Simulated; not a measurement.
Saddle point of CH6N2O2, singlet (CH₄N₂O ([NH][C]([NH2])[OH]) + H₂O → CH₄N₂O ([NH2][C]([NH2])[O]) + H₂O; bonds formed: H1–O7, N5–H6; bonds broken: H1–O2, H6–O7), PBE0-D4/def2-TZVP structure:

```csv
atom,x (Å),y (Å),z (Å)
H1,-1.1142,0.3468,-0.9842
O2,-1.0682,-0.5949,-0.3123
C3,0.0528,-0.4805,0.3112
N4,0.3402,-1.4615,1.2032
N5,0.8224,0.5546,0.0886
H6,0.2040,1.2686,-0.7848
O7,-0.7220,1.4274,-1.5362
H8,1.2814,-1.5680,1.5334
H9,-0.2271,-2.2891,1.1507
H10,1.6876,0.6191,0.5979
H11,-1.2569,2.1775,-1.2673
```

Energies are electronic, without zero-point energy. Barriers and step energies count from the start structure reached by relaxing down the imaginary mode; all methods use the PBE0-D4 structures, on which another method's saddle can fall below an end. Basis: def2-TZVPP, with def2-QZVPP for the basis limit; cores frozen in the correlated methods. B3LYP uses VWN-RPA correlation. Extrapolation: Hartree–Fock as exp(−7.88 √X), correlation as X^−2.97.

```tsv
method	barrier (kcal/mol)	step energy (kcal/mol)
SPW92	-1.36	-9.17
PBE-D4	?	-11.61
BLYP-D4	7.05	-12.45
r2SCAN-D4	5.58	-12.28
B97M-V	10.67	-13.10
PBE0-D4	7.00	-12.20
B3LYP-D4	8.66	-12.84
r2SCAN0-D4	7.55	-12.60
BHLYP-D4	?	-13.67
CAM-B3LYP-D4	8.41	-12.81
wB97X-V	9.17	-13.02
wB97M-V	9.96	-12.42
B2PLYP	9.30	-12.96
PBE-QIDH	?	-12.56
RPA on PBE	10.32	-11.82
HF	19.36	-16.21
MP2	8.85	-12.23
CCSD	12.24	-12.62
CCSD(T)	10.66	-12.00
```

Question: Fill in the withheld barriers. (To be estimated.)

Answer: The calculation gives: PBE-QIDH 8.64; BHLYP-D4 11.78; PBE-D4 4.52 kcal/mol. Each is the energy of the saddle less that of the start structure, by the same method.

For comparison, the barrier by CCSD(T) at an estimated basis limit (MP2 extrapolated from triple and quadruple zeta, plus CCSD(T) − MP2 in triple zeta) is 10.79 kcal/mol.

No T1 diagnostic of these runs exceeds 0.014.

Labels in which every atom is bracketed show which atoms are joined, not bond orders.

For scale, one of the runs: CCSD(T)/def2-TZVPP, 239 basis functions (an equivalent command: `dft run in.yaml --threads 4`). The run took 2.6 min on 4 CPU threads (shared host), with 5 GiB of host memory at its peak.
